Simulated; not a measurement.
Molecular dynamics of H8N2Si

Input:

```yaml
crystal:
  periodic: [false, false, false]
  atoms:
    - { symbol: Si, position_ang: [-0.5784, -0.3742, 0.2358] }
    - { symbol: H, position_ang: [-0.2408, 1.4688, 0.3676] }
    - { symbol: H, position_ang: [-0.6215, -1.7359, -0.3397] }
    - { symbol: H, position_ang: [-1.9839, -0.0536, 0.4643] }
    - { symbol: "N", position_ang: [0.642, -0.6035, 1.4253] }
    - { symbol: H, position_ang: [0.1175, 1.4829, -0.5482] }
    - { symbol: "N", position_ang: [0.2579, 0.5312, -1.4904] }
    - { symbol: H, position_ang: [0.7351, -1.5174, 1.8375] }
    - { symbol: H, position_ang: [0.8206, 0.1097, 2.1112] }
    - { symbol: H, position_ang: [-0.3226, 0.5065, -2.3192] }
    - { symbol: H, position_ang: [1.1742, 0.1855, -1.7441] }
magnetization:
  spin_polarized: true
basis:
  gaussian: { orbitals: STO-3G }
hamiltonian:
  xc: { name: BHLYP }
md:
  timestep: 0.5
  n_steps: 150
  ensemble: nve
  temperature: 100.0
  initial_velocities: maxwell_boltzmann
  seed: 879369
```

Launched with:

```bash
$ dft run input.yaml --threads 1 --pin off --max-ram 2048MiB --backend cpu --events-out ev --progress --plain --runs-dir out
```

It starts from a rough guess of a transition structure, not a stationary point.

Output, in part (one step line in 2, the closing report, with atoms numbered from 0):

```
md step     0: t =     0.00 fs  T =   100.0 K  F+E_penalty+E_count = -10851.32356347 eV  E_kin = 0.116334 eV  conserved = -10851.20722947 eV  (23 SCF iters)
md step     2: t =     1.00 fs  T =   138.5 K  F+E_penalty+E_count = -10851.36998656 eV  E_kin = 0.161095 eV  conserved = -10851.20889112 eV  (22 SCF iters)
md step     4: t =     2.00 fs  T =   186.2 K  F+E_penalty+E_count = -10851.42614505 eV  E_kin = 0.216648 eV  conserved = -10851.20949665 eV  (28 SCF iters)
md step     6: t =     3.00 fs  T =   211.1 K  F+E_penalty+E_count = -10851.45397758 eV  E_kin = 0.245632 eV  conserved = -10851.20834566 eV  (28 SCF iters)
md step     8: t =     4.00 fs  T =   264.0 K  F+E_penalty+E_count = -10851.51470539 eV  E_kin = 0.307147 eV  conserved = -10851.20755887 eV  (27 SCF iters)
md step    10: t =     5.00 fs  T =   385.3 K  F+E_penalty+E_count = -10851.65652414 eV  E_kin = 0.448240 eV  conserved = -10851.20828367 eV  (27 SCF iters)
md step    12: t =     6.00 fs  T =   549.6 K  F+E_penalty+E_count = -10851.84856510 eV  E_kin = 0.639421 eV  conserved = -10851.20914377 eV  (26 SCF iters)
md step    14: t =     7.00 fs  T =   725.4 K  F+E_penalty+E_count = -10852.05260393 eV  E_kin = 0.843883 eV  conserved = -10851.20872098 eV  (25 SCF iters)
md step    16: t =     8.00 fs  T =   935.4 K  F+E_penalty+E_count = -10852.29614388 eV  E_kin = 1.088131 eV  conserved = -10851.20801327 eV  (25 SCF iters)
md step    18: t =     9.00 fs  T =  1216.8 K  F+E_penalty+E_count = -10852.62371669 eV  E_kin = 1.415512 eV  conserved = -10851.20820504 eV  (27 SCF iters)
md step    20: t =    10.00 fs  T =  1558.4 K  F+E_penalty+E_count = -10853.02268260 eV  E_kin = 1.812984 eV  conserved = -10851.20969887 eV  (27 SCF iters)
md step    22: t =    11.00 fs  T =  1887.3 K  F+E_penalty+E_count = -10853.40653686 eV  E_kin = 2.195551 eV  conserved = -10851.21098596 eV  (27 SCF iters)
md step    24: t =    12.00 fs  T =  2136.8 K  F+E_penalty+E_count = -10853.69683833 eV  E_kin = 2.485855 eV  conserved = -10851.21098318 eV  (25 SCF iters)
md step    26: t =    13.00 fs  T =  2311.6 K  F+E_penalty+E_count = -10853.89843818 eV  E_kin = 2.689190 eV  conserved = -10851.20924851 eV  (25 SCF iters)
md step    28: t =    14.00 fs  T =  2487.9 K  F+E_penalty+E_count = -10854.10380654 eV  E_kin = 2.894276 eV  conserved = -10851.20953005 eV  (24 SCF iters)
md step    30: t =    15.00 fs  T =  2643.6 K  F+E_penalty+E_count = -10854.28791441 eV  E_kin = 3.075463 eV  conserved = -10851.21245134 eV  (26 SCF iters)
md step    32: t =    16.00 fs  T =  2658.1 K  F+E_penalty+E_count = -10854.30394178 eV  E_kin = 3.092298 eV  conserved = -10851.21164379 eV  (24 SCF iters)
md step    34: t =    17.00 fs  T =  2560.3 K  F+E_penalty+E_count = -10854.18817317 eV  E_kin = 2.978514 eV  conserved = -10851.20965951 eV  (24 SCF iters)
md step    36: t =    18.00 fs  T =  2441.9 K  F+E_penalty+E_count = -10854.05094496 eV  E_kin = 2.840809 eV  conserved = -10851.21013582 eV  (22 SCF iters)
md step    38: t =    19.00 fs  T =  2292.0 K  F+E_penalty+E_count = -10853.87711354 eV  E_kin = 2.666333 eV  conserved = -10851.21078044 eV  (24 SCF iters)
md step    40: t =    20.00 fs  T =  2095.1 K  F+E_penalty+E_count = -10853.64639122 eV  E_kin = 2.437318 eV  conserved = -10851.20907362 eV  (24 SCF iters)
md step    42: t =    21.00 fs  T =  1916.6 K  F+E_penalty+E_count = -10853.43866144 eV  E_kin = 2.229623 eV  conserved = -10851.20903874 eV  (25 SCF iters)
md step    44: t =    22.00 fs  T =  1778.5 K  F+E_penalty+E_count = -10853.27683543 eV  E_kin = 2.068951 eV  conserved = -10851.20788465 eV  (25 SCF iters)
md step    46: t =    23.00 fs  T =  1730.8 K  F+E_penalty+E_count = -10853.22072944 eV  E_kin = 2.013521 eV  conserved = -10851.20720845 eV  (25 SCF iters)
md step    48: t =    24.00 fs  T =  1798.9 K  F+E_penalty+E_count = -10853.30174056 eV  E_kin = 2.092746 eV  conserved = -10851.20899445 eV  (24 SCF iters)
md step    50: t =    25.00 fs  T =  1902.6 K  F+E_penalty+E_count = -10853.42343838 eV  E_kin = 2.213353 eV  conserved = -10851.21008526 eV  (24 SCF iters)
md step    52: t =    26.00 fs  T =  2002.0 K  F+E_penalty+E_count = -10853.53694439 eV  E_kin = 2.328989 eV  conserved = -10851.20795499 eV  (24 SCF iters)
md step    54: t =    27.00 fs  T =  2174.9 K  F+E_penalty+E_count = -10853.73924388 eV  E_kin = 2.530140 eV  conserved = -10851.20910438 eV  (24 SCF iters)
md step    56: t =    28.00 fs  T =  2369.6 K  F+E_penalty+E_count = -10853.96833143 eV  E_kin = 2.756633 eV  conserved = -10851.21169892 eV  (24 SCF iters)
md step    58: t =    29.00 fs  T =  2467.4 K  F+E_penalty+E_count = -10854.08144021 eV  E_kin = 2.870454 eV  conserved = -10851.21098643 eV  (24 SCF iters)
md step    60: t =    30.00 fs  T =  2486.6 K  F+E_penalty+E_count = -10854.10271191 eV  E_kin = 2.892815 eV  conserved = -10851.20989689 eV  (24 SCF iters)
md step    62: t =    31.00 fs  T =  2473.6 K  F+E_penalty+E_count = -10854.08788575 eV  E_kin = 2.877658 eV  conserved = -10851.21022734 eV  (24 SCF iters)
md step    64: t =    32.00 fs  T =  2427.1 K  F+E_penalty+E_count = -10854.03277387 eV  E_kin = 2.823594 eV  conserved = -10851.20917987 eV  (25 SCF iters)
md step    66: t =    33.00 fs  T =  2387.5 K  F+E_penalty+E_count = -10853.98688772 eV  E_kin = 2.777465 eV  conserved = -10851.20942262 eV  (24 SCF iters)
md step    68: t =    34.00 fs  T =  2337.7 K  F+E_penalty+E_count = -10853.93048089 eV  E_kin = 2.719564 eV  conserved = -10851.21091647 eV  (22 SCF iters)
md step    70: t =    35.00 fs  T =  2223.0 K  F+E_penalty+E_count = -10853.79494230 eV  E_kin = 2.586067 eV  conserved = -10851.20887500 eV  (23 SCF iters)
md step    72: t =    36.00 fs  T =  2125.4 K  F+E_penalty+E_count = -10853.68029492 eV  E_kin = 2.472520 eV  conserved = -10851.20777486 eV  (24 SCF iters)
md step    74: t =    37.00 fs  T =  2087.8 K  F+E_penalty+E_count = -10853.63892443 eV  E_kin = 2.428832 eV  conserved = -10851.21009245 eV  (25 SCF iters)
md step    76: t =    38.00 fs  T =  2019.7 K  F+E_penalty+E_count = -10853.55932717 eV  E_kin = 2.349610 eV  conserved = -10851.20971732 eV  (26 SCF iters)
md step    78: t =    39.00 fs  T =  1938.6 K  F+E_penalty+E_count = -10853.46281249 eV  E_kin = 2.255267 eV  conserved = -10851.20754589 eV  (26 SCF iters)
md step    80: t =    40.00 fs  T =  1927.4 K  F+E_penalty+E_count = -10853.45130956 eV  E_kin = 2.242260 eV  conserved = -10851.20904975 eV  (26 SCF iters)
md step    82: t =    41.00 fs  T =  1937.3 K  F+E_penalty+E_count = -10853.46288630 eV  E_kin = 2.253722 eV  conserved = -10851.20916425 eV  (26 SCF iters)
md step    84: t =    42.00 fs  T =  1949.8 K  F+E_penalty+E_count = -10853.47730639 eV  E_kin = 2.268252 eV  conserved = -10851.20905464 eV  (26 SCF iters)
md step    86: t =    43.00 fs  T =  1962.0 K  F+E_penalty+E_count = -10853.49259370 eV  E_kin = 2.282516 eV  conserved = -10851.21007765 eV  (26 SCF iters)
md step    88: t =    44.00 fs  T =  1937.9 K  F+E_penalty+E_count = -10853.46336876 eV  E_kin = 2.254414 eV  conserved = -10851.20895506 eV  (25 SCF iters)
md step    90: t =    45.00 fs  T =  1933.8 K  F+E_penalty+E_count = -10853.45683738 eV  E_kin = 2.249638 eV  conserved = -10851.20719903 eV  (26 SCF iters)
md step    92: t =    46.00 fs  T =  2010.3 K  F+E_penalty+E_count = -10853.54878495 eV  E_kin = 2.338686 eV  conserved = -10851.21009881 eV  (25 SCF iters)
md step    94: t =    47.00 fs  T =  2058.3 K  F+E_penalty+E_count = -10853.60454538 eV  E_kin = 2.394536 eV  conserved = -10851.21000933 eV  (25 SCF iters)
md step    96: t =    48.00 fs  T =  2071.8 K  F+E_penalty+E_count = -10853.61797433 eV  E_kin = 2.410254 eV  conserved = -10851.20772027 eV  (26 SCF iters)
md step    98: t =    49.00 fs  T =  2147.3 K  F+E_penalty+E_count = -10853.70638544 eV  E_kin = 2.498054 eV  conserved = -10851.20833113 eV  (25 SCF iters)
md step   100: t =    50.00 fs  T =  2260.3 K  F+E_penalty+E_count = -10853.83991277 eV  E_kin = 2.629534 eV  conserved = -10851.21037858 eV  (25 SCF iters)
md step   102: t =    51.00 fs  T =  2326.0 K  F+E_penalty+E_count = -10853.91571680 eV  E_kin = 2.705884 eV  conserved = -10851.20983303 eV  (25 SCF iters)
md step   104: t =    52.00 fs  T =  2358.1 K  F+E_penalty+E_count = -10853.95310796 eV  E_kin = 2.743325 eV  conserved = -10851.20978343 eV  (25 SCF iters)
md step   106: t =    53.00 fs  T =  2371.6 K  F+E_penalty+E_count = -10853.96877269 eV  E_kin = 2.759027 eV  conserved = -10851.20974590 eV  (24 SCF iters)
md step   108: t =    54.00 fs  T =  2364.8 K  F+E_penalty+E_count = -10853.96132900 eV  E_kin = 2.751084 eV  conserved = -10851.21024481 eV  (24 SCF iters)
md step   110: t =    55.00 fs  T =  2315.1 K  F+E_penalty+E_count = -10853.90412530 eV  E_kin = 2.693219 eV  conserved = -10851.21090661 eV  (22 SCF iters)
md step   112: t =    56.00 fs  T =  2194.6 K  F+E_penalty+E_count = -10853.76320769 eV  E_kin = 2.553009 eV  conserved = -10851.21019832 eV  (24 SCF iters)
md step   114: t =    57.00 fs  T =  2046.4 K  F+E_penalty+E_count = -10853.58846011 eV  E_kin = 2.380657 eV  conserved = -10851.20780282 eV  (25 SCF iters)
md step   116: t =    58.00 fs  T =  1982.0 K  F+E_penalty+E_count = -10853.51368317 eV  E_kin = 2.305737 eV  conserved = -10851.20794642 eV  (24 SCF iters)
md step   118: t =    59.00 fs  T =  1990.0 K  F+E_penalty+E_count = -10853.52595094 eV  E_kin = 2.315028 eV  conserved = -10851.21092264 eV  (22 SCF iters)
md step   120: t =    60.00 fs  T =  1954.5 K  F+E_penalty+E_count = -10853.48281343 eV  E_kin = 2.273703 eV  conserved = -10851.20911089 eV  (22 SCF iters)
md step   122: t =    61.00 fs  T =  1954.2 K  F+E_penalty+E_count = -10853.47978324 eV  E_kin = 2.273355 eV  conserved = -10851.20642776 eV  (22 SCF iters)
md step   124: t =    62.00 fs  T =  2095.6 K  F+E_penalty+E_count = -10853.64765205 eV  E_kin = 2.437953 eV  conserved = -10851.20969898 eV  (23 SCF iters)
md step   126: t =    63.00 fs  T =  2243.0 K  F+E_penalty+E_count = -10853.82109404 eV  E_kin = 2.609326 eV  conserved = -10851.21176818 eV  (25 SCF iters)
md step   128: t =    64.00 fs  T =  2301.5 K  F+E_penalty+E_count = -10853.88685133 eV  E_kin = 2.677465 eV  conserved = -10851.20938625 eV  (22 SCF iters)
md step   130: t =    65.00 fs  T =  2352.1 K  F+E_penalty+E_count = -10853.94596256 eV  E_kin = 2.736267 eV  conserved = -10851.20969526 eV  (24 SCF iters)
md step   132: t =    66.00 fs  T =  2398.7 K  F+E_penalty+E_count = -10854.00018823 eV  E_kin = 2.790495 eV  conserved = -10851.20969299 eV  (24 SCF iters)
md step   134: t =    67.00 fs  T =  2430.0 K  F+E_penalty+E_count = -10854.03702879 eV  E_kin = 2.826891 eV  conserved = -10851.21013802 eV  (24 SCF iters)
md step   136: t =    68.00 fs  T =  2418.6 K  F+E_penalty+E_count = -10854.02476016 eV  E_kin = 2.813669 eV  conserved = -10851.21109091 eV  (24 SCF iters)
md step   138: t =    69.00 fs  T =  2332.2 K  F+E_penalty+E_count = -10853.92239369 eV  E_kin = 2.713149 eV  conserved = -10851.20924501 eV  (24 SCF iters)
md step   140: t =    70.00 fs  T =  2260.3 K  F+E_penalty+E_count = -10853.83673672 eV  E_kin = 2.629509 eV  conserved = -10851.20722741 eV  (24 SCF iters)
md step   142: t =    71.00 fs  T =  2275.4 K  F+E_penalty+E_count = -10853.85777560 eV  E_kin = 2.647015 eV  conserved = -10851.21076108 eV  (25 SCF iters)
md step   144: t =    72.00 fs  T =  2235.2 K  F+E_penalty+E_count = -10853.81169193 eV  E_kin = 2.600321 eV  conserved = -10851.21137050 eV  (25 SCF iters)
md step   146: t =    73.00 fs  T =  2102.8 K  F+E_penalty+E_count = -10853.65450104 eV  E_kin = 2.446300 eV  conserved = -10851.20820086 eV  (26 SCF iters)
md step   148: t =    74.00 fs  T =  2014.2 K  F+E_penalty+E_count = -10853.55071853 eV  E_kin = 2.343208 eV  conserved = -10851.20751101 eV  (26 SCF iters)
md step   150: t =    75.00 fs  T =  2005.3 K  F+E_penalty+E_count = -10853.54240022 eV  E_kin = 2.332820 eV  conserved = -10851.20958051 eV  (23 SCF iters)
Total energy: -10853.54257957 eV, -398.8603330037 hartree
Atom 0 at    -0.544956    -0.742301     0.054646 Å, force     1.544462     1.079066    -3.247684 eV/Å
Atom 1 at     0.914096     9.133970     3.292653 Å, force     0.034538     0.029835    -0.018846 eV/Å
Atom 2 at    -0.916327    -2.178986    -0.000566 Å, force     0.254176     1.304792    -0.162608 eV/Å
Atom 3 at    -1.599634     0.174643     0.389037 Å, force    -0.615773    -0.339945    -0.634769 eV/Å
Atom 4 at     0.581922    -0.491312     1.327786 Å, force     1.142222     0.686581     0.786775 eV/Å
Atom 5 at     0.411542     8.697453     3.566302 Å, force    -0.034556    -0.029832     0.018856 eV/Å
Atom 6 at     0.163605     0.017775    -1.553090 Å, force    -1.850099    -0.180188     2.036537 eV/Å
Atom 7 at     0.458243    -0.896783     2.277083 Å, force    -0.159618     0.049729    -0.680206 eV/Å
Atom 8 at     0.763153     0.532492     1.446047 Å, force     0.023500    -0.855954     0.157754 eV/Å
Atom 9 at    -0.146046     1.021856    -1.720440 Å, force     0.685725    -1.667358     0.316398 eV/Å
Atom 10 at     1.006898    -0.206548    -2.147216 Å, force    -1.024577    -0.076727     1.427793 eV/Å
Dipole moment:    -0.143302     0.076536     0.162622 e Å
```

All steps were run. The conserved energy stayed within 0.48 meV per atom of its start (net change -0.21 meV per atom), so the integration is sound. The system heated up, since it started high on the potential surface and ran downhill. A run of 0.075 ps of so small a system gives no equilibrium averages. The orbitals stay closed-shell, which can raise the energy where a bond breaks towards radicals; this wasn't checked here. Limits of this set-up: minimal basis.

The step under study would form Si1–N7, H2–H6 and break Si1–H2, H6–N7. These pairs go: Si1–N7 2.12 → 1.91 Å, H2–H6 0.98 → 0.72 Å, Si1–H2 1.88 → 10.50 Å, H6–N7 1.35 → 10.08 Å. In the last frame they stand as after the step (other bonds may differ from the relaxed reactants and products). It ends as H2 + H6N2Si. Pairs count as bonded within 1.25 times the sum of covalent radii (0.12 Å more for H–H).

Last frame:

```xyz
11
Properties=species:S:1:pos:R:3
Si -0.545 -0.742 0.055
H 0.914 9.134 3.293
H -0.916 -2.179 -0.001
H -1.600 0.175 0.389
N 0.582 -0.491 1.328
H 0.411 8.697 3.566
N 0.164 0.018 -1.553
H 0.458 -0.897 2.277
H 0.763 0.532 1.446
H -0.146 1.022 -1.720
H 1.007 -0.206 -2.147
```

Run time: 4.9 min on 1 thread of Arm Neoverse V1, with other jobs on the host, peak memory 0.1 GiB.
